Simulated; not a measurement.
`CC(C)C(N)=O`, charge 0, multiplicity 1.

(1) Give a relaxed structure at PBE0-D4/def2-TZVP. (An estimate is asked.)

Results:

(1) The calculation gave: 
Z-matrix (Å, degrees):
```
C
C 1 1.523
H 1 1.092 2 110.4
H 1 1.091 2 109.8 3 -119.8
H 1 1.093 2 111.6 3 120.4
C 2 1.524 1 111.4 3 57.6
C 2 1.521 1 109.1 3 178.0
H 2 1.096 1 109.0 3 -62.7
H 6 1.093 2 111.6 1 -178.1
H 6 1.092 2 109.8 1 62.1
H 6 1.092 2 110.4 1 -57.7
N 7 1.356 2 115.7 1 119.6
O 7 1.213 2 122.1 1 -60.5
H 12 1.005 7 118.6 2 179.8
H 12 1.002 7 122.1 2 0.1
```
Point group Cs.
This is one stationary point; other conformers may exist.

Wall time of a run on this molecule: PBE0-D4/def2-TZVP vibrational analysis, 82 s. It ran on one NVIDIA H100 GPU, with 2 threads of AMD EPYC 7R13. Shared host and GPU; development build.
